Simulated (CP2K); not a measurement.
**CH5FSi (SMILES C[SiH2]F) at PM3**

Aim: the vertical electron affinity of CH5FSi at PM3, from 2 runs. 

The calculation is run with CP2K 2026.2.

8 further runs of the same task are left out: 4 that didn't finish, 4 set aside as unsound or not needed.

## (1) Starting point

The species is CH5FSi (8 atoms), meant as a singlet with charge 0. As SMILES, `C[SiH2]F`. Geometry: relaxed at PBE0-D4/def2-TZVP.

Bond lengths: C1–Si2 1.853 Å, Si2–F3 1.604 Å, C1–H4 1.092 Å, C1–H5 1.094 Å, C1–H6 1.092 Å, Si2–H7 1.485 Å, Si2–H8 1.485 Å. Some angles: C1–Si2–F3 109.4°, C1–Si2–H7 111.5°, C1–Si2–H8 111.5°, F3–Si2–H7 107.3°, F3–Si2–H8 107.3°, Si2–C1–H4 111.0°, Si2–C1–H5 110.1°, Si2–C1–H6 111.1°, H7–Si2–H8 109.7°, H4–C1–H5 108.1°.

## (2) The energy at PM3

Input file molecule.inp:

```
&GLOBAL
   PROJECT molecule
   RUN_TYPE ENERGY
   PRINT_LEVEL MEDIUM
&END GLOBAL

&FORCE_EVAL
   METHOD Quickstep
   &DFT
      &QS
         METHOD PM3
         EPS_DEFAULT 1.0E-10
         &SE
            &COULOMB
               CUTOFF [angstrom] 50
               RC_RANGE [angstrom] 0
            &END COULOMB
            &EXCHANGE
               CUTOFF [angstrom] 50
               RC_RANGE [angstrom] 0
            &END EXCHANGE
         &END SE
      &END QS
      &POISSON
         PERIODIC NONE
         POISSON_SOLVER ANALYTIC
      &END POISSON
      &SCF
         SCF_GUESS ATOMIC
         EPS_SCF 1.0E-07
         MAX_SCF 30
         &OT
            MINIMIZER DIIS
            PRECONDITIONER FULL_SINGLE_INVERSE
         &END OT
         &OUTER_SCF
            EPS_SCF 1.0E-07
            MAX_SCF 5
         &END OUTER_SCF
      &END SCF
      &PRINT
         &MOMENTS
            PERIODIC F
            REFERENCE COM
            MAX_MOMENT 1
         &END MOMENTS
         &MO_CUBES
            NLUMO 1
            NHOMO -1
            WRITE_CUBE F
         &END MO_CUBES
         &HIRSHFELD OFF
         &END HIRSHFELD
      &END PRINT
   &END DFT
   &SUBSYS
      &CELL
         ABC 13.5 13.7 13.4
         PERIODIC NONE
      &END CELL
      &COORD
         C     -0.521400     0.700300    -0.437000
         Si     0.448400    -0.642000     0.395200
         F      1.946500    -0.649600    -0.178800
         H     -0.562400     0.542500    -1.517100
         H     -1.546700     0.713200    -0.056500
         H     -0.077200     1.680300    -0.248400
         H      0.538700    -0.420800     1.860700
         H     -0.133700    -1.981200     0.126000
      &END COORD
      &TOPOLOGY
         &CENTER_COORDINATES
         &END CENTER_COORDINATES
      &END TOPOLOGY
   &END SUBSYS
&END FORCE_EVAL
```

Launch:

```console
$ OMP_NUM_THREADS=1 cp2k.psmp molecule.inp > molecule.out
```

What it wrote:

```text
CP2K| version string:                                       CP2K version 2026.2
[...]
 GLOBAL| Method name                                                        CP2K
[...]
 GLOBAL| Run type                                                         ENERGY
[...]
                             - Atoms:                                          8
[...]
                             - Spherical basis functions:                     17
[...]
 Number of electrons:                                                         20
[...]
     1 OT DIIS     0.80E-01    0.0     0.29749907       -23.1361323516 -2.31E+01
[...]
    17 OT DIIS     0.80E-01    0.0     0.00000005       -26.1012009014 -2.00E-12
  *** SCF run converged in    17 steps ***
  Core-core repulsion energy [eV]:                            850.94838216550943
  Core Hamiltonian energy [eV]:                             -1159.90601048383542
  Two-electron integral energy [eV]:                         -802.58433705282880
  Electronic energy [eV]:                                   -1561.19817901024976
  Total energy [eV]:                                         -710.24979684474033
  Atomic reference energy [eV]:                               706.12856083699091
  Heat of formation [kcal/mol]:                               -95.03796761309036
[...]
 SE_DIPOLE| Moment [Debye]          1.37532280      -0.35851166      -0.21065177
 SE_DIPOLE| Derivative [a.u.]       0.00000000       0.00000000       0.00000000
 *** WARNING in qs_scf_post_se.F:140 :: Printing of MO cube files not ***
 *** implemented for Semi-Empirical method.                           ***
 ENERGY| Total FORCE_EVAL ( QS ) energy [hartree]            -26.101200901387202
[...]
```

Wall time 0.64 s (1 thread of Arm Neoverse V1, shared host).

## (3) The doublet anion at the same level

Input file job.inp:

```
&GLOBAL
  PROJECT job
  RUN_TYPE ENERGY
  PRINT_LEVEL MEDIUM
&END

&FORCE_EVAL
  METHOD QS
  &DFT
    CHARGE -1
    MULTIPLICITY 2
    LSD T
    &QS
      METHOD PM3
      EPS_DEFAULT 1.0E-10
      &SE
        &COULOMB
          CUTOFF [angstrom] 50
          RC_RANGE [angstrom] 0
        &END
        &EXCHANGE
          CUTOFF [angstrom] 50
          RC_RANGE [angstrom] 0
        &END
      &END
    &END
    &POISSON
      PERIODIC NONE
      POISSON_SOLVER ANALYTIC
    &END
    &SCF
      SCF_GUESS ATOMIC
      EPS_SCF 1.0E-07
      MAX_SCF 30
      &OT ON
        MINIMIZER DIIS
        PRECONDITIONER FULL_SINGLE_INVERSE
      &END
      &OUTER_SCF
        EPS_SCF 1.0E-07
        MAX_SCF 5
      &END
    &END
    &PRINT
      &MOMENTS
        PERIODIC F
        REFERENCE COM
        MAX_MOMENT 1
      &END
      &MO_CUBES
        NLUMO 1
        NHOMO -1
        WRITE_CUBE F
      &END
      &HIRSHFELD OFF
      &END
    &END
  &END
  &SUBSYS
    &CELL
      ABC [angstrom] 13.5 13.7 13.4
      PERIODIC NONE
    &END
    &COORD
      C     -0.521400     0.700300    -0.437000
      Si     0.448400    -0.642000     0.395200
      F      1.946500    -0.649600    -0.178800
      H     -0.562400     0.542500    -1.517100
      H     -1.546700     0.713200    -0.056500
      H     -0.077200     1.680300    -0.248400
      H      0.538700    -0.420800     1.860700
      H     -0.133700    -1.981200     0.126000
    &END
    &TOPOLOGY
      &CENTER_COORDINATES
      &END
    &END
  &END
&END
```

Launch:

```console
$ OMP_NUM_THREADS=1 cp2k.psmp -i job.inp > job.out 2>&1
```

What it wrote:

```text
CP2K| version string:                                       CP2K version 2026.2
[...]
 GLOBAL| Method name                                                        CP2K
[...]
 GLOBAL| Run type                                                         ENERGY
[...]
                             - Atoms:                                          8
[...]
                             - Spherical basis functions:                     17
[...]
 Number of electrons:                                                         11
[...]
     1 OT DIIS     0.80E-01    0.0     0.13806065       -23.1922213719 -2.32E+01
[...]
    27 OT DIIS     0.80E-01    0.0     0.00000010       -26.0843351194 -1.78E-12
  *** SCF run converged in    27 steps ***
  Core-core repulsion energy [eV]:                            850.94838216550943
  Core Hamiltonian energy [eV]:                             -1181.37484559191444
  Two-electron integral energy [eV]:                         -758.72878429982347
  Electronic energy [eV]:                                   -1560.73923774182617
  Total energy [eV]:                                         -709.79085557631674
  Atomic reference energy [eV]:                               706.12856083699091
  Heat of formation [kcal/mol]:                               -84.45452970205162
[...]
 SE_DIPOLE| Moment [Debye]         -1.20315040      -1.04624780       1.41008983
 SE_DIPOLE| Derivative [a.u.]       0.00000000       0.00000000       0.00000000
 *** WARNING in qs_scf_post_se.F:140 :: Printing of MO cube files not ***
 *** implemented for Semi-Empirical method.                           ***
 ENERGY| Total FORCE_EVAL ( QS ) energy [hartree]            -26.084335119373215
[...]
```

It took 1.4 s on 1 thread of Arm Neoverse V1, shared host.

## (4) Results

Level: PM3.

```
                                         quantity           value
                     singlet CH5FSi: total energy    -26.10120 Eh
                    singlet CH5FSi: dipole moment          1.44 D
                singlet CH5FSi: heat of formation  -95.0 kcal/mol
                      doublet anion: total energy    -26.08434 Eh
                 doublet anion: heat of formation  -84.5 kcal/mol
vertical electron affinity (to the doublet anion)       -0.459 eV
```

What this shows: The anion lies 0.46 eV (10.6 kcal/mol) above the neutral: the electron isn't bound at this level.
